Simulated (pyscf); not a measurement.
Thermochemistry of product channels of dichlorosilane (Cl–SiH₂–Cl) + silylene (SiH₂) [singlet] on the singlet surface, in kcal/mol, from ωB97M-D3(BJ)/def2-TZVP energies (ideal gas, 1 atm, RRHO with modes under 100 cm⁻¹ raised to 100, one conformer, R ln 2 for chiral ones without a mode under 150 cm⁻¹). PySCF, gas phase, ωB97X-D3(BJ)/def2-SVP geometries.

```csv
products,ΔE,ΔH(298 K),ΔG(600 K),ΔG(900 K)
:HSi–SiH(Cl)–Cl [singlet] + hydrogen (H₂),___,-0.7,+2.8,+3.7
H₂Si=Si(Cl)–Cl + hydrogen (H₂),+3.4,+2.6,+4.7,___
```

Question: What belongs in the gaps?

Answer: 
- :HSi–SiH(Cl)–Cl [singlet] + hydrogen (H₂), ΔE: -0.1
- H₂Si=Si(Cl)–Cl + hydrogen (H₂), ΔG(900 K): +4.9

These are energies of the channels, which say nothing of barriers.
